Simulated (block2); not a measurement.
# H2S2 (SMILES SS) at DMRG/STO-3G

What is the energy change on altering one bond length of H2S2 at DMRG/STO-3G? 

The results are computed with block2 0.5.4.

3 further runs of the same task are left out: 2 that didn't finish, 1 set aside as unsound or not needed.

## 1. The molecule

The species is H2S2 (4 atoms), meant as a singlet with charge 0. As SMILES, `SS`. The shape is that of a PBE0-D4/def2-TZVP optimisation.

Bond lengths: S1–S2 2.046 Å, S1–H3 1.347 Å, S2–H4 1.347 Å. Angles: S1–S2–H4 98.6°, S2–S1–H3 98.6°.

## 2. The energy at DMRG/STO-3G

make_fcidump.py

```python
from pyscf import ao2mo, cc, dft, gto, mcscf, mp, scf
from pyscf.tools import fcidump

mol = gto.M(atom="""
S      0.784480    -0.789210     0.166690
S      0.060220     1.121560     0.067360
H     -0.225420    -1.352590     0.856880
H     -0.619290     1.020250    -1.090950
""", basis="sto-3g", charge=0, spin=0, verbose=4)
print("basis functions          = %d" % (mol.nao))
mf = scf.RHF(mol)
mf.conv_tol = 1e-10
mf.max_cycle = 200
mf.kernel()
if not mf.converged:
    mf = mf.newton().run(mf.mo_coeff, mf.mo_occ)
print(f"SCF energy               = {mf.e_tot:.10f}")
# single-reference ladder for comparison
ref = mf
pt = mp.MP2(ref, frozen=10).run()
mycc = cc.CCSD(ref, frozen=10)
mycc.max_cycle = 150
mycc.kernel()
print(f"E(MP2)                   = {pt.e_tot:.10f}")
if mycc.converged:
    print(f"E(CCSD)                  = {mycc.e_tot:.10f}")
    print(f"CCSD(T) total energy     = {mycc.e_tot + mycc.ccsd_t():.10f}")
    print(f"T1 diagnostic            = {mycc.get_t1_diagnostic():.4f}")
# a few density functionals on the same geometry and basis
ks = dft.RKS(mol, xc="pbe0").set(conv_tol=1e-9, verbose=3).run()
if ks.converged:
    print("E(PBE0)                  = %.8f" % (ks.e_tot))
ks = dft.RKS(mol, xc="r2scan").set(conv_tol=1e-9, verbose=3).run()
if ks.converged:
    print("E(r2SCAN)                = %.8f" % (ks.e_tot))
ks = dft.RKS(mol, xc="bhandhlyp").set(conv_tol=1e-9, verbose=3).run()
if ks.converged:
    print("E(BHLYP)                 = %.8f" % (ks.e_tot))
ks = dft.RKS(mol, xc="tpss").set(conv_tol=1e-9, verbose=3).run()
if ks.converged:
    print(f"E(TPSS)                  = {ks.e_tot:.8f}")
# rotate to MP2 natural orbitals
occ_no, mo = mcscf.addons.make_natural_orbitals(mp.MP2(mf, frozen=10).run())
mf.mo_coeff = mo
# FCIDUMP for the DMRG program
cas = mcscf.CASCI(mf, 10, 14)
h1, ecore = cas.get_h1eff()
fcidump.from_integrals("FCIDUMP", h1, cas.get_h2eff(), 10, 14, nuc=ecore, ms=0)
# FCI check
ci = mcscf.CASCI(mf, 10, (7, 7))
ci.fix_spin_(ss=0)
ci.fcisolver.conv_tol = 1e-10
ci.fcisolver.max_cycle = 200
ci.kernel()
print("FCI energy               = %.10f" % (ci.e_tot))
```

input.conf

```
sym c1
orbitals FCIDUMP
nelec 14
spin 0
irrep 1
occ 2 2 2 2 2 2 2 0 0 0
cbias 0.2
schedule
0 50 1E-08 1E-04
2 75 1E-08 1E-04
6 100 1E-08 1E-05
10 100 1E-09 0.0
end
maxiter 16
sweep_tol 1E-06
fiedler
mem 1g
num_thrds 1
prefix ./tmp
outputlevel 2
onepdm
```

Run with:

```sh
$ python make_fcidump.py && block2main input.conf
```

Output:

```text
$ python make_fcidump.py

[INPUT] verbose = 4
[INPUT] num. atoms = 4
[INPUT] num. electrons = 34
[INPUT] charge = 0
[INPUT] spin (= nelec alpha-beta = 2S) = 0
[INPUT] symmetry False subgroup None
[INPUT] Mole.unit = angstrom
[INPUT] Symbol           X                Y                Z      unit          X                Y                Z       unit  Magmom
[INPUT]  1 S      0.784480000000  -0.789210000000   0.166690000000 AA    1.482452350199  -1.491390754768   0.314998447704 Bohr   0.0
[INPUT]  2 S      0.060220000000   1.121560000000   0.067360000000 AA    0.113799307221   2.119441232267   0.127291951751 Bohr   0.0
[INPUT]  3 H     -0.225420000000  -1.352590000000   0.856880000000 AA   -0.425982062999  -2.556024658825   1.619268521617 Bohr   0.0
[INPUT]  4 H     -0.619290000000   1.020250000000  -1.090950000000 AA   -1.170288491682   1.927993078588  -2.061596715594 Bohr   0.0

[... 70 lines left out ...]
Init t2, MP2 energy = -787.538190220584  E_corr(MP2) -0.0477229885364187
[... 180 lines left out ...]
 <-- Site =    4-   5 .. Mmps =   50 Ndav =   7 E =   -787.5597141194 Error = 1.72e-06 FLOPS = 4.10e+09 Tdav = 0.01 T = 0.03
[... 50 lines left out ...]
 --> Site =    1-   2 .. Mmps =   10 Ndav =   1 E =   -787.5598517294 Error = 0.00e+00 FLOPS = 1.98e+09 Tdav = 0.00 T = 0.00
[... 41 lines left out ...]
 --> Site =    7-   8 .. Mmps =   60 Ndav =   1 E =   -787.5598527102 Error = 2.00e-14 FLOPS = 1.42e+09 Tdav = 0.00 T = 0.01
[... 50 lines left out ...]
 <-- Site =    4-   5 .. Mmps =  100 Ndav =   2 E =   -787.5598527902 Error = 9.86e-09 FLOPS = 5.85e+09 Tdav = 0.01 T = 0.04
[... 63 lines left out ...]
 <-- Site =    5-   6 .. Nterms =            9 Error =  0.000000000000/ 0.000000000000 FLOPS = 4.00e+09 Tmult = 0.00 T = 0.00
 <-- Site =    4-   5 .. Nterms =           11 Error =  0.000000000000/ 0.000000000000 FLOPS = 2.56e+09 Tmult = 0.00 T = 0.01
 <-- Site =    3-   4 .. Nterms =           13 Error =  0.000000000000/ 0.000000000000 FLOPS = 1.94e+09 Tmult = 0.00 T = 0.01
 <-- Site =    2-   3 .. Nterms =           15 Error =  0.000000000000/ 0.000000000000 FLOPS = 1.24e+09 Tmult = 0.00 T = 0.01
 <-- Site =    1-   2 .. Nterms =           17 Error =  0.000000000000/ 0.000000000000 FLOPS = 1.30e+09 Tmult = 0.00 T = 0.01
 <-- Site =    0-   1 .. Nterms =           19 Error =  0.000000000000/ 0.000000000000 FLOPS = 4.39e+08 Tmult = 0.00 T = 0.00
[... 7 lines left out ...]
NPDM Sorting | Nsites =    10 | Nmaxops =  2 | DotSite = 2 | SymbolFree = T | Compressed = T | LowMem = F | Mem = 800 B
 Site =     0 ..  T = 0.000
 Site =     1 ..  T = 0.000
 Site =     2 ..  T = 0.000
 Site =     3 ..  T = 0.000
 Site =     4 ..  T = 0.000
 Site =     5 ..  T = 0.000
 Site =     6 ..  T = 0.000
 Site =     7 ..  T = 0.000
 Site =     8 ..  T = 0.000
Ttotal =      0.000

DMRG OCC =   1.998 1.997 1.997 1.995 1.969 1.969 1.959 0.047 0.035 0.034
```

Run time: 6.6 s. Hardware: 1 thread of Intel Xeon Platinum 8488C (Sapphire Rapids), shared host; peak memory 0.19 GiB.

## 3. The distorted shape: the energy at DMRG/STO-3G

make_fcidump.py

```python
from pyscf import ao2mo, cc, dft, gto, mcscf, mp, scf
from pyscf.tools import fcidump

mol = gto.M(atom="""
S
S 1 2.04584
H 1 1.346721 2 98.63407
H 2 2.4241 1 98.63404 3 -90.4934
""", basis="sto-3g", charge=0, verbose=4, max_memory=2000)
print("nao = %d" % (mol.nao))
mf = scf.RHF(mol)
mf.conv_tol = 1e-10
mf.max_cycle = 200
mf.kernel()
if not mf.converged:
    mf = mf.newton().run(mf.mo_coeff, mf.mo_occ)
print(f"SCF energy = {mf.e_tot:.10f}")
ref = mf
pt = mp.MP2(ref, frozen=10).run()
mycc = cc.CCSD(ref, frozen=10)
mycc.max_cycle = 150
mycc.kernel()
print("E(MP2) = %.10f" % (pt.e_tot))
if mycc.converged:
    print("CCSD total energy = %.10f" % (mycc.e_tot))
    print(f"E(CCSD(T)) = {mycc.e_tot + mycc.ccsd_t():.10f}")
    print("T1 diagnostic = %.4f" % (mycc.get_t1_diagnostic()))
ks = dft.RKS(mol, xc="pbe0").set(conv_tol=1e-9, verbose=3).run()
if ks.converged:
    print(f"E(PBE0) = {ks.e_tot:.8f}")
ks = dft.RKS(mol, xc="r2scan").set(conv_tol=1e-9, verbose=3).run()
if ks.converged:
    print(f"E(r2SCAN) = {ks.e_tot:.8f}")
ks = dft.RKS(mol, xc="bhandhlyp").set(conv_tol=1e-9, verbose=3).run()
if ks.converged:
    print(f"E(BHLYP) = {ks.e_tot:.8f}")
ks = dft.RKS(mol, xc="tpss").set(conv_tol=1e-9, verbose=3).run()
if ks.converged:
    print("E(TPSS) = %.8f" % (ks.e_tot))
occ_no, mo = mcscf.addons.make_natural_orbitals(cc.CCSD(mf, frozen=10).run())
mf.mo_coeff = mo
cas = mcscf.CASCI(mf, 10, 14)
h1, ecore = cas.get_h1eff()
fcidump.from_integrals("FCIDUMP", h1, cas.get_h2eff(), 10, 14, nuc=ecore, ms=0)
ci = mcscf.CASCI(mf, 10, (7, 7))
ci.fix_spin_(ss=0)
ci.fcisolver.conv_tol = 1e-10
ci.fcisolver.max_cycle = 200
ci.kernel()
print(f"exact diagonalisation = {ci.e_tot:.10f}")
```

input.conf

```
sym c1
orbitals FCIDUMP
nelec 14
spin 0
irrep 1
schedule
0 50 1E-09 1E-04
2 75 1E-09 1E-04
4 100 1E-09 1E-05
7 100 1E-10 0.0
end
maxiter 13
sweep_tol 1E-07
fiedler
mem 2g
num_thrds 1
prefix ./tmp
outputlevel 1
onepdm
```

Run with:

```sh
$ python make_fcidump.py && block2main input.conf
```

Output:

```text
$ python make_fcidump.py

[INPUT] verbose = 4
[INPUT] num. atoms = 4
[INPUT] num. electrons = 34
[INPUT] charge = 0
[INPUT] spin (= nelec alpha-beta = 2S) = 0
[INPUT] symmetry False subgroup None
[INPUT] Mole.unit = angstrom
[INPUT] Symbol           X                Y                Z      unit          X                Y                Z       unit  Magmom
[INPUT]  1 S      0.000000000000   0.000000000000   0.000000000000 AA    0.000000000000   0.000000000000   0.000000000000 Bohr   0.0
[INPUT]  2 S      2.045840000000   0.000000000000   0.000000000000 AA    3.866077294680   0.000000000000   0.000000000000 Bohr   0.0
[INPUT]  3 H     -0.202174153313   0.000000000000   1.331458998082 AA   -0.382053779228   0.000000000000   2.516092852462 Bohr   0.0
[INPUT]  4 H      2.409752551363   2.396539699138  -0.020638202806 AA    4.553772350048   4.528803678019  -0.039000551007 Bohr   0.0

[... 51 lines left out ...]
SCF energy = -787.2643530982
[... 39 lines left out ...]
CCSD converged
[... 15 lines left out ...]
converged SCF energy = -788.309145509607
[... 21 lines left out ...]
converged SCF energy = -788.562960320173
[... 25 lines left out ...]
Init t2, MP2 energy = -787.37408579125  E_corr(MP2) -0.109732693064675
[... 34 lines left out ...]
sorting_mo_energy = False
[... 51 lines left out ...]
integral sym error =            0
[... 40 lines left out ...]
DMRG Energy = -787.443142192814776
[... 15 lines left out ...]
Expectation | Direction =  forward | BRA bond dimension =  100 | KET bond dimension =  100
Time elapsed =      0.024
NPDM Sorting | Nsites =    10 | Nmaxops =  2 | DotSite = 2 | SymbolFree = T | Compressed = T | LowMem = F | Mem = 800 B
Ttotal =      0.000

DMRG OCC =   1.998 1.997 1.996 1.983 1.969 1.951 1.494 0.523 0.055 0.035
```

Wall time 9.6 s (1 thread of Intel Xeon Platinum 8488C (Sapphire Rapids), shared host); peak memory 0.19 GiB.

## 4. Outcome

Level: DMRG/STO-3G, 10 core orbitals frozen.

| quantity | value |
| --- | --- |
| run 1, DMRG/STO-3G: total energy | -787.55985 Eh |
| run 1, DMRG/STO-3G: T1 diagnostic of the CCSD step | 0.006 |
| distorted shape: total energy | -787.44314 Eh |
| distorted shape: T1 diagnostic of the CCSD step | 0.014 |
| energy change with the S2–H4 bond stretched from 1.347 to 2.424 Å | 3.176 eV |

In words: With the S2–H4 bond stretched from 1.347 to 2.424 Å the energy rises by 3.18 eV (306 kJ/mol). The first shape isn't relaxed at this level, so the change isn't measured from a minimum. The minimal basis adds a large error of its own.
